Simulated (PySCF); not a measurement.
Simulated absorption spectrum

C3H8N (charge +1).
Numbering: `[CH2:1]=[CH:2][CH2:3][NH3+:4]` (hydrogens: H5, H6 on C1; H7 on C2; H8, H9 on C3; H10, H11, H12 on N4)

Cartesian coordinates in Å at the PBE0-D3(BJ)/def2-SVP level; atoms count from 1:
```
atom  x, y, z in Å
C1     1.807    0.121    0.348
C2     0.586   -0.257    0.730
C3    -0.530   -0.487   -0.232
N4    -1.619    0.547   -0.035
H5     2.058    0.292   -0.704
H6     2.610    0.254    1.077
H7     0.377   -0.452    1.789
H8    -1.014   -1.466   -0.095
H9    -0.202   -0.400   -1.276
H10   -2.403    0.421   -0.690
H11   -1.246    1.497   -0.166
H12   -2.004    0.509    0.918
```

Theory: TDDFT wB97X-D/def2-SVPD, vertical, gas phase, core orbitals frozen in the response (PySCF).

Computed states:

```json
{"state": "S1", "E (eV)": "7.23", "f": "0.295"}
{"state": "S2", "E (eV)": "7.89", "f": "0.168"}
{"state": "S3", "E (eV)": "8.04", "f": "0.0001"}
{"state": "S4", "E (eV)": "8.75", "f": "0.012"}
{"state": "S5", "E (eV)": "8.92", "f": "0.031"}
{"state": "S6", "E (eV)": "9.15", "f": "0.033"}
{"state": "S7", "E (eV)": "9.16", "f": "0.011"}
{"state": "S8", "E (eV)": "9.69", "f": "0.012"}
{"state": "S9", "E (eV)": "9.83", "f": "0.0080"}
{"state": "S10", "E (eV)": "9.99", "f": "0.061"}
```

Broadening: Gaussians 0.25 eV wide at half height, area fixed by f = 4.319×10⁻⁹ ∫ε dν̃. The width is an assumption, not a result. The curve ends short of the highest state used, and states not computed would add to its high-energy end.

Question: Give the broadened spectrum and its maxima.

Answer: 
| E (eV) | ε (L mol⁻¹ cm⁻¹) |
| --- | --- |
| 6.86 | 66 |
| 6.97 | 1466 |
| 7.08 | 11205 |
| 7.19 | 29274 |
| 7.30 | 26140 |
| 7.41 | 7979 |
| 7.52 | 876 |
| 7.63 | 967 |
| 7.74 | 6824 |
| 7.85 | 16981 |
| 7.96 | 14449 |
| 8.07 | 4211 |
| 8.18 | 423 |
| 8.29 | 15 |
| 8.40 | 7 |
| 8.51 | 111 |
| 8.62 | 703 |
| 8.73 | 1943 |
| 8.84 | 3421 |
| 8.95 | 4263 |
| 9.06 | 4775 |
| 9.17 | 4814 |
| 9.28 | 2203 |
| 9.39 | 380 |

Maxima: 171 nm (7.23 eV), ε about 32000, made up of S1 (100%); 157 nm (7.89 eV), ε about 18000, made up of S2 (100%); 136 nm (9.12 eV), ε about 5100, made up of S5 (11%), S6 (67%) and S7 (22%) (ε in L mol⁻¹ cm⁻¹; maxima over ε = 5, shares over 10%).

Question: What would ε be at 7.23 eV, the highest of these maxima, with half the width (0.125 eV)?

Answer: About 63500 L mol⁻¹ cm⁻¹ against 31800, a factor of about 2.00; a lone state at its own centre would give exactly 2.

Question: Does any computed singlet lie in the visible range?

Answer: No computed singlet lies in the visible range (380 to 750 nm); the lowest, at 171 nm, stands 3.97 eV above its violet end (3.26 eV).

All these states lie below the vertical ionisation energy of 14.92 eV (ΔSCF).

One conformer stands for the species.

Run time: the TDDFT wB97X-D/def2-SVPD run behind this (12 atoms in its input) took 36 s of wall time on one thread (processor not recorded).
